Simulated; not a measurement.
# Nudged elastic band run: FH3OSi

The input (input.yaml):

```yaml
crystal:
  periodic: [false, false, false]
  atoms:
    - { symbol: Si, position_ang: [0.251396, -0.044458, 0.171945] }
    - { symbol: F, position_ang: [0.405388, 0.08791, 1.751857] }
    - { symbol: H, position_ang: [1.584734, -0.039171, -0.419616] }
    - { symbol: H, position_ang: [-0.578251, 1.087651, -0.25119] }
    - { symbol: O, position_ang: [-0.427162, -1.469431, -0.218753] }
    - { symbol: H, position_ang: [-1.342505, -1.638502, -0.014843] }
basis:
  gaussian: { orbitals: def2-mTZVP }
hamiltonian:
  xc: { name: BHLYP }
neb:
  order_check: false
  images: 9
  f_tol: 0.05
  max_iterations: 60
  final_atoms:
    - { symbol: Si, position_ang: [-0.25393596, 0.1089011, -0.89976587] }
    - { symbol: F, position_ang: [1.30850357, 0.20664598, 1.21320255] }
    - { symbol: H, position_ang: [2.1102339, -0.20167142, 1.01666563] }
    - { symbol: H, position_ang: [-1.20414159, 0.8650898, 0.02024833] }
    - { symbol: O, position_ang: [-0.71113183, -1.43273902, -0.51132994] }
    - { symbol: H, position_ang: [-1.3559281, -1.56222744, 0.1803793] }
  initial_path:
    images:
      - { positions_ang: [[0.251396, -0.044458, 0.171945], [0.405388, 0.08791, 1.751857], [1.584734, -0.039171, -0.419616], [-0.578251, 1.087651, -0.25119], [-0.427162, -1.469431, -0.218753], [-1.342505, -1.638502, -0.014843]] }
      - { positions_ang: [[0.20051754, -0.03563378, 0.13736615], [0.52282605, 0.07318808, 1.69878177], [1.59075335, -0.02786154, -0.26156752], [-0.60291863, 1.1066207, -0.29945193], [-0.49746606, -1.45173158, -0.2866757], [-1.32011225, -1.68058288, 0.03094722]] }
      - { positions_ang: [[0.14963908, -0.02680955, 0.10278731], [0.6402641, 0.05846615, 1.64570654], [1.59677269, -0.01655209, -0.10351903], [-0.62758625, 1.1255904, -0.34771387], [-0.56777012, -1.43403215, -0.3545984], [-1.2977195, -1.72266375, 0.07673745]] }
      - { positions_ang: [[0.09876062, -0.01798533, 0.06820846], [0.75770215, 0.04374423, 1.59263132], [1.60279204, -0.00524263, 0.05452945], [-0.65225388, 1.1445601, -0.3959758], [-0.63807417, -1.41633273, -0.4225211], [-1.27532675, -1.76474463, 0.12252767]] }
      - { positions_ang: [[0.04788217, -0.00916111, 0.03362961], [0.8751402, 0.0290223, 1.53955609], [1.60881138, 0.00606682, 0.21257794], [-0.67692151, 1.16352979, -0.44423774], [-0.70837823, -1.39863331, -0.4904438], [-1.252934, -1.8068255, 0.1683179]] }
      - { positions_ang: [[-0.00299629, -0.00033688, -0.00094923], [0.99257825, 0.01430038, 1.48648086], [1.61483073, 0.01737628, 0.37062642], [-0.70158914, 1.18249949, -0.49249967], [-0.77868229, -1.38093389, -0.5583665], [-1.23054126, -1.84890638, 0.21410812]] }
      - { positions_ang: [[-0.05318423, 0.02151071, -0.18071256], [1.05576331, 0.0527695, 1.4318252], [1.71391136, -0.02643326, 0.49983427], [-0.80209963, 1.11901755, -0.38995007], [-0.7651722, -1.39129491, -0.54895919], [-1.25561862, -1.79157059, 0.20736235]] }
      - { positions_ang: [[-0.10337216, 0.04335831, -0.36047589], [1.11894838, 0.09123862, 1.37716954], [1.812992, -0.0702428, 0.62904211], [-0.90261012, 1.05553562, -0.28740047], [-0.75166211, -1.40165594, -0.53955187], [-1.28069599, -1.7342348, 0.20061659]] }
      - { positions_ang: [[-0.15356009, 0.06520591, -0.54023922], [1.18213344, 0.12970774, 1.32251387], [1.91207263, -0.11405234, 0.75824995], [-1.00312061, 0.99205368, -0.18485087], [-0.73815201, -1.41201697, -0.53014456], [-1.30577336, -1.67689901, 0.19387082]] }
      - { positions_ang: [[-0.20374803, 0.0870535, -0.72000254], [1.24531851, 0.16817686, 1.26785821], [2.01115326, -0.15786188, 0.88745779], [-1.1036311, 0.92857174, -0.08230127], [-0.72464192, -1.422378, -0.52073725], [-1.33085073, -1.61956322, 0.18712506]] }
      - { positions_ang: [[-0.25393596, 0.1089011, -0.89976587], [1.30850357, 0.20664598, 1.21320255], [2.1102339, -0.20167142, 1.01666563], [-1.20414159, 0.8650898, 0.02024833], [-0.71113183, -1.43273902, -0.51132994], [-1.3559281, -1.56222744, 0.1803793]] }
```

Run as:

```bash
$ dft run input.yaml --threads 1 --pin off --max-ram 2048MiB --backend cpu --events-out ev --progress --plain --runs-dir out
```

Output, in part (warnings, iteration lines, the closing report on the highest movable image, with atoms numbered from 0):

```
NEB end point (image 0): max|allowed force component| = 1.994e-2 eV/Å (the criterion of neb.relax_end_points is 1.000e-2)
NEB end point (image 10): max|allowed force component| = 1.458e-2 eV/Å (the criterion of neb.relax_end_points is 1.000e-2)
NEB iter   1: max|band force component| = 7.102e0 eV/Å  barrier→ = 5.6625 eV  barrier← = 2.2143 eV  Δτ_max = 0.2000 Å  (286 SCF iters)
NEB iter   2: max|band force component| = 2.720e0 eV/Å  barrier→ = 4.5767 eV  barrier← = 1.1284 eV  Δτ_max = 0.1978 Å  (271 SCF iters)
NEB iter   3: max|band force component| = 1.587e0 eV/Å  barrier→ = 4.4724 eV  barrier← = 1.0241 eV  Δτ_max = 0.1996 Å  (275 SCF iters)
NEB iter   4: max|band force component| = 1.260e0 eV/Å  barrier→ = 4.4005 eV  barrier← = 0.9522 eV  Δτ_max = 0.1241 Å  (279 SCF iters)
NEB iter   5: max|band force component| = 9.082e-1 eV/Å  barrier→ = 4.3610 eV  barrier← = 0.9127 eV  Δτ_max = 0.1134 Å  (281 SCF iters)
NEB iter   6: max|band force component| = 7.279e-1 eV/Å  barrier→ = 4.3088 eV  barrier← = 0.8605 eV  Δτ_max = 0.1005 Å  (280 SCF iters)
NEB iter   7: max|band force component| = 7.501e-1 eV/Å  barrier→ = 4.2733 eV  barrier← = 0.8250 eV  Δτ_max = 0.0500 Å  (271 SCF iters)
NEB iter   8: max|band force component| = 4.793e-1 eV/Å  barrier→ = 4.2539 eV  barrier← = 0.8056 eV  CI = image 5  Δτ_max = 0.0448 Å  (278 SCF iters)
NEB iter   9: max|band force component| = 1.506e-1 eV/Å  barrier→ = 4.2643 eV  barrier← = 0.8160 eV  CI = image 5  Δτ_max = 0.0169 Å  (274 SCF iters)
NEB iter  10: max|band force component| = 7.372e-2 eV/Å  barrier→ = 4.2629 eV  barrier← = 0.8146 eV  CI = image 5  Δτ_max = 0.0112 Å  (245 SCF iters)
NEB iter  11: max|band force component| = 3.398e-2 eV/Å  barrier→ = 4.2623 eV  barrier← = 0.8140 eV  CI = image 5  Δτ_max = 0.0000 Å  (463 SCF iters)
Total energy: -12689.06983295 eV, -466.3147154006 hartree
Atom 0 at     0.184769    -0.079594    -0.320227 Å, force     0.002925    -0.003386    -0.004078 eV/Å
Atom 1 at     1.065106     0.085625     1.431807 Å, force    -0.003898    -0.000778    -0.018061 eV/Å
Atom 2 at     1.650749     0.061628     0.429827 Å, force    -0.006008     0.002883     0.011309 eV/Å
Atom 3 at    -0.869839     0.955745    -0.167144 Å, force     0.003752    -0.000522     0.007705 eV/Å
Atom 4 at    -0.609059    -1.505581    -0.306228 Å, force    -0.007335    -0.003818     0.005232 eV/Å
Atom 5 at    -1.528125    -1.533825    -0.048635 Å, force     0.010563     0.005621    -0.002107 eV/Å
Dipole moment:    -0.344584     0.072263    -0.199186 e Å
```

The run converged. Neighbouring images differ by up to 1.6 eV, so the band resolves the path poorly. A vibrational analysis at the climbing image gives one clearly imaginary mode, 1537i cm⁻¹: a first-order saddle point. The orbitals stay closed-shell, which can raise the energy where a bond breaks towards radicals; this wasn't checked here.

Final band (atoms are numbered from 1 in the order of the input):

```json
{"image": "0", "path coordinate (Å)": "0.00", "energy (kcal/mol)": "0.0", "Si1–F2 (Å)": "1.59", "Si1–H3 (Å)": "1.46", "F2–H3 (Å)": "2.47"}
{"image": "1", "path coordinate (Å)": "0.28", "energy (kcal/mol)": "2.6", "Si1–F2 (Å)": "1.59", "Si1–H3 (Å)": "1.46", "F2–H3 (Å)": "2.30"}
{"image": "2", "path coordinate (Å)": "0.56", "energy (kcal/mol)": "15.0", "Si1–F2 (Å)": "1.60", "Si1–H3 (Å)": "1.46", "F2–H3 (Å)": "2.02"}
{"image": "3", "path coordinate (Å)": "0.84", "energy (kcal/mol)": "41.8", "Si1–F2 (Å)": "1.67", "Si1–H3 (Å)": "1.47", "F2–H3 (Å)": "1.73"}
{"image": "4", "path coordinate (Å)": "1.13", "energy (kcal/mol)": "79.1", "Si1–F2 (Å)": "1.81", "Si1–H3 (Å)": "1.53", "F2–H3 (Å)": "1.44"}
{"image": "5", "path coordinate (Å)": "1.41", "energy (kcal/mol)": "98.3", "Si1–F2 (Å)": "1.97", "Si1–H3 (Å)": "1.65", "F2–H3 (Å)": "1.16"}
{"image": "6", "path coordinate (Å)": "1.71", "energy (kcal/mol)": "88.2", "Si1–F2 (Å)": "2.20", "Si1–H3 (Å)": "1.94", "F2–H3 (Å)": "0.96"}
{"image": "7", "path coordinate (Å)": "2.02", "energy (kcal/mol)": "82.3", "Si1–F2 (Å)": "2.43", "Si1–H3 (Å)": "2.30", "F2–H3 (Å)": "0.93"}
{"image": "8", "path coordinate (Å)": "2.32", "energy (kcal/mol)": "80.1", "Si1–F2 (Å)": "2.55", "Si1–H3 (Å)": "2.67", "F2–H3 (Å)": "0.92"}
{"image": "9", "path coordinate (Å)": "2.63", "energy (kcal/mol)": "79.5", "Si1–F2 (Å)": "2.62", "Si1–H3 (Å)": "3.01", "F2–H3 (Å)": "0.92"}
{"image": "10", "path coordinate (Å)": "2.93", "energy (kcal/mol)": "79.5", "Si1–F2 (Å)": "2.63", "Si1–H3 (Å)": "3.06", "F2–H3 (Å)": "0.92"}
```

The run took 80 s on 1 thread of AMD EPYC 9R45 96-Core Processor (Zen 5), with other jobs on the host, peak memory 0.17 GiB.
